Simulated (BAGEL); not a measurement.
# quartet C3H4FO at 3 levels

Wanted: a comparison of 3 runs (UHF/3-21G, UHF/6-31G*, UHF/def2-SVP) of quartet C3H4FO. 

The calculation is run with BAGEL 1.2.2.

### 1 The system as given

C3H4FO has 9 atoms, charge 0, and is taken as a quartet. SMILES of the parent species: `C[C](F)C=O`. The shape is that of a GFN2-xTB optimisation. This is one conformer, not always the lowest. That shape belongs to the parent species and isn't relaxed for this state.

Bond lengths: C1–C2 1.474 Å, C2–F3 1.335 Å, C2–C4 1.419 Å, C4–O5 1.223 Å, C1–H6 1.085 Å, C1–H7 1.093 Å, C1–H8 1.093 Å, C4–H9 1.106 Å. Some angles: C1–C2–F3 115.1°, C1–C2–C4 126.6°, F3–C2–C4 118.4°, C2–C4–O5 125.8°, C2–C1–H6 110.7°, C2–C1–H7 110.2°, C2–C1–H8 110.2°, C2–C4–H9 112.9°, O5–C4–H9 121.3°, H6–C1–H7 109.6°.

### 2 The energy at UHF/3-21G (density fitting with qzvpp-jkfit) (run 1)

The input, calc.json:

```json
{ "bagel": [

{
  "title": "molecule",
  "basis": "3-21g",
  "df_basis": "qzvpp-jkfit",
  "angstrom": true,
  "geometry": [
    { "atom": "C", "xyz": [      -0.193530,      -1.128390,      -0.199610 ] },
    { "atom": "C", "xyz": [       0.397200,       0.221530,      -0.207510 ] },
    { "atom": "F", "xyz": [       1.511910,       0.346840,      -0.931790 ] },
    { "atom": "C", "xyz": [      -0.099310,       1.365500,       0.468740 ] },
    { "atom": "O", "xyz": [       0.405000,       2.480150,       0.455640 ] },
    { "atom": "H", "xyz": [      -1.098000,      -1.147960,       0.399070 ] },
    { "atom": "H", "xyz": [       0.523670,      -1.851290,       0.197080 ] },
    { "atom": "H", "xyz": [      -0.421620,      -1.446350,      -1.219780 ] },
    { "atom": "H", "xyz": [      -1.025330,       1.159970,       1.038180 ] }
  ]
},

{
  "title": "uhf",
  "nopen": 3
},

{
  "title": "print",
  "file": "orbitals.molden",
  "orbitals": true
}

]}
```

Command:

```bash
$ BAGEL_NUM_THREADS=1 BAGEL calc.json > calc.out
```

What it wrote:

```text
* using 1 threads per process

  ===============================================================
  ===============================================================

  *** Geometry ***

  { "atom" : "C", "xyz" : [     -0.365719,     -2.132348,     -0.377208 ] },
  { "atom" : "C", "xyz" : [      0.750599,      0.418631,     -0.392137 ] },
  { "atom" : "F", "xyz" : [      2.857096,      0.655433,     -1.760828 ] },
  { "atom" : "C", "xyz" : [     -0.187669,      2.580421,      0.885790 ] },
  { "atom" : "O", "xyz" : [      0.765339,      4.686804,      0.861035 ] },
  { "atom" : "H", "xyz" : [     -2.074919,     -2.169330,      0.754133 ] },
  { "atom" : "H", "xyz" : [      0.989593,     -3.498431,      0.372427 ] },
  { "atom" : "H", "xyz" : [     -0.796746,     -2.733205,     -2.305050 ] },
  { "atom" : "H", "xyz" : [     -1.937593,      2.192026,      1.961876 ] },

  Number of auxiliary basis functions:      451

  Since a DF basis is specified, we compute 2- and 3-index integrals:
    o Being stored without compression. Storage requirement is 0.010 GB

  Number of basis functions:       53
  Number of electrons      :       39

    * METHOD: MOLECULE                             0.14

  *** Open-shell HF ***

  === Nuclear Repulsion ===
   166.2608907098

      * DIIS with orbital gradients will be used.

  === UHF iteration (3-21g) ===
      0       -288.20921499          0.04663685           0.06
      1       -288.34690122          0.03296007           0.06
      2       -288.39773202          0.02083382           0.06
      3       -288.42467016          0.00396063           0.06
      4       -288.43067007          0.00125926           0.06
      5       -288.43113595          0.00058967           0.06
[... 16 lines of this table left out ...]
     22       -288.43135220          0.00000001           0.06
     23       -288.43135220          0.00000001           0.06
    * SCF iteration converged.

    * S^2 (UHF) is 3.7732

    * Permanent dipole moment:
           (    0.812550,     0.625586,    -0.370265) a.u.

    * METHOD: UHF                                  1.63

    * METHOD: PRINT                                0.01

  ===============================================================
```

Run time: 1.9 s. Hardware: 1 thread of Arm Neoverse V2, shared host.

### 3 A single-point energy at UHF/6-31G(d) (density fitting with qzvpp-jkfit, spherical functions) (run 2)

The input, hf.json:

```json
{ "bagel" : [

{
  "title" : "molecule",
  "basis" : "6-31gs.json",
  "df_basis" : "qzvpp-jkfit",
  "angstrom" : true,
  "geometry" : [
    { "atom" : "C", "xyz" : [   -0.193530,   -1.128390,   -0.199610 ] },
    { "atom" : "C", "xyz" : [    0.397200,    0.221530,   -0.207510 ] },
    { "atom" : "F", "xyz" : [    1.511910,    0.346840,   -0.931790 ] },
    { "atom" : "C", "xyz" : [   -0.099310,    1.365500,    0.468740 ] },
    { "atom" : "O", "xyz" : [    0.405000,    2.480150,    0.455640 ] },
    { "atom" : "H", "xyz" : [   -1.098000,   -1.147960,    0.399070 ] },
    { "atom" : "H", "xyz" : [    0.523670,   -1.851290,    0.197080 ] },
    { "atom" : "H", "xyz" : [   -0.421620,   -1.446350,   -1.219780 ] },
    { "atom" : "H", "xyz" : [   -1.025330,    1.159970,    1.038180 ] }
  ]
},
{
  "title" : "uhf",
  "nopen" : 3
},
{
  "title" : "print",
  "file" : "orbitals.molden",
  "orbitals" : true
}

]}
```

The basis set 6-31G* is read from a file made from the Basis Set Exchange's data (not shown).

Command:

```bash
$ BAGEL_NUM_THREADS=1 BAGEL hf.json > hf.out
```

What it wrote:

```text
* using 1 threads per process

  ===============================================================
  ===============================================================

  *** Geometry ***

  { "atom" : "C", "xyz" : [     -0.365719,     -2.132348,     -0.377208 ] },
  { "atom" : "C", "xyz" : [      0.750599,      0.418631,     -0.392137 ] },
  { "atom" : "F", "xyz" : [      2.857096,      0.655433,     -1.760828 ] },
  { "atom" : "C", "xyz" : [     -0.187669,      2.580421,      0.885790 ] },
  { "atom" : "O", "xyz" : [      0.765339,      4.686804,      0.861035 ] },
  { "atom" : "H", "xyz" : [     -2.074919,     -2.169330,      0.754133 ] },
  { "atom" : "H", "xyz" : [      0.989593,     -3.498431,      0.372427 ] },
  { "atom" : "H", "xyz" : [     -0.796746,     -2.733205,     -2.305050 ] },
  { "atom" : "H", "xyz" : [     -1.937593,      2.192026,      1.961876 ] },

  Number of auxiliary basis functions:      451

  Since a DF basis is specified, we compute 2- and 3-index integrals:
    o Being stored without compression. Storage requirement is 0.022 GB

  Number of basis functions:       78
  Number of electrons      :       39

    * METHOD: MOLECULE                             0.18

  *** Open-shell HF ***

  === Nuclear Repulsion ===
   166.2608907098

      * DIIS with orbital gradients will be used.

  === UHF iteration (6-31gs.json) ===
      0       -289.71640412          0.04045710           0.10
      1       -289.88165398          0.03219226           0.10
      2       -289.95459096          0.02205316           0.10
      3       -290.01412710          0.00369148           0.10
      4       -290.02371490          0.00152443           0.10
      5       -290.02521593          0.00066939           0.10
[... 17 lines of this table left out ...]
     23       -290.02562213          0.00000001           0.10
     24       -290.02562213          0.00000001           0.10
    * SCF iteration converged.

    * S^2 (UHF) is 3.7783

    * Permanent dipole moment:
           (    0.737931,     0.548410,    -0.341695) a.u.

    * METHOD: UHF                                  2.58

    * METHOD: PRINT                                0.01

  ===============================================================
```

It took 2.9 s on 1 thread of Arm Neoverse V2, shared host; peak memory 0.1 GiB.

### 4 The energy at UHF/def2-SVP (density fitting with qzvpp-jkfit) (run 3)

The input, calc.json:

```json
{ "bagel" : [

{
  "title" : "molecule",
  "basis" : "svp",
  "df_basis" : "qzvpp-jkfit",
  "angstrom" : true,
  "geometry" : [
    { "atom" : "C", "xyz" : [   -0.193530,   -1.128390,   -0.199610 ] },
    { "atom" : "C", "xyz" : [    0.397200,    0.221530,   -0.207510 ] },
    { "atom" : "F", "xyz" : [    1.511910,    0.346840,   -0.931790 ] },
    { "atom" : "C", "xyz" : [   -0.099310,    1.365500,    0.468740 ] },
    { "atom" : "O", "xyz" : [    0.405000,    2.480150,    0.455640 ] },
    { "atom" : "H", "xyz" : [   -1.098000,   -1.147960,    0.399070 ] },
    { "atom" : "H", "xyz" : [    0.523670,   -1.851290,    0.197080 ] },
    { "atom" : "H", "xyz" : [   -0.421620,   -1.446350,   -1.219780 ] },
    { "atom" : "H", "xyz" : [   -1.025330,    1.159970,    1.038180 ] }
  ]
},
{ "title" : "uhf", "nopen" : 3 },
{ "title" : "print", "file" : "orbitals.molden", "orbitals" : true }

]}
```

Command:

```bash
$ BAGEL_NUM_THREADS=1 BAGEL calc.json > calc.out
```

What it wrote:

```text
* using 1 threads per process

  ===============================================================
  ===============================================================

  *** Geometry ***

  { "atom" : "C", "xyz" : [     -0.365719,     -2.132348,     -0.377208 ] },
  { "atom" : "C", "xyz" : [      0.750599,      0.418631,     -0.392137 ] },
  { "atom" : "F", "xyz" : [      2.857096,      0.655433,     -1.760828 ] },
  { "atom" : "C", "xyz" : [     -0.187669,      2.580421,      0.885790 ] },
  { "atom" : "O", "xyz" : [      0.765339,      4.686804,      0.861035 ] },
  { "atom" : "H", "xyz" : [     -2.074919,     -2.169330,      0.754133 ] },
  { "atom" : "H", "xyz" : [      0.989593,     -3.498431,      0.372427 ] },
  { "atom" : "H", "xyz" : [     -0.796746,     -2.733205,     -2.305050 ] },
  { "atom" : "H", "xyz" : [     -1.937593,      2.192026,      1.961876 ] },

  Number of auxiliary basis functions:      451

  Since a DF basis is specified, we compute 2- and 3-index integrals:
    o Being stored without compression. Storage requirement is 0.029 GB

  Number of basis functions:       90
  Number of electrons      :       39

    * METHOD: MOLECULE                             0.19

  *** Open-shell HF ***

  === Nuclear Repulsion ===
   166.2608907098

      * DIIS with orbital gradients will be used.

  === UHF iteration (svp) ===
      0       -289.53595018          0.03114003           0.13
      1       -289.70262620          0.02208084           0.13
      2       -289.75954247          0.01444063           0.13
      3       -289.79620332          0.00296140           0.13
      4       -289.80386806          0.00127406           0.13
      5       -289.80529586          0.00052649           0.13
[... 15 lines of this table left out ...]
     21       -289.80567054          0.00000001           0.13
     22       -289.80567054          0.00000001           0.13
    * SCF iteration converged.

    * S^2 (UHF) is 3.7785

    * Permanent dipole moment:
           (    0.763484,     0.556687,    -0.357064) a.u.

    * METHOD: UHF                                  3.09

    * METHOD: PRINT                                0.01

  ===============================================================
```

Wall time 3.6 s (1 thread of Arm Neoverse V2, shared host); peak memory 0.12 GiB.

### 5 Overview of the runs

```csv
run,level,energy (Eh),dipole moment (D),⟨S²⟩,wall time
1,UHF/3-21G (density fitting with qzvpp-jkfit),-288.431352,2.77,3.773,1.9 s
2,"UHF/6-31G* (density fitting with qzvpp-jkfit, spherical functions)",-290.025622,2.49,3.778,2.9 s
3,UHF/def2-SVP (density fitting with qzvpp-jkfit),-289.805671,2.57,3.779,3.6 s
```

### 6 Summary of results

```
            quantity          value
 run 3: total energy  -289.80567 Eh
run 3: dipole moment         2.57 D
         run 3: ⟨S²⟩          3.779
```

The dipole moment (its size) runs from 2.49 D (UHF/6-31G*) to 2.77 D (UHF/3-21G). All runs together took 8.5 s, the longest 3.6 s.
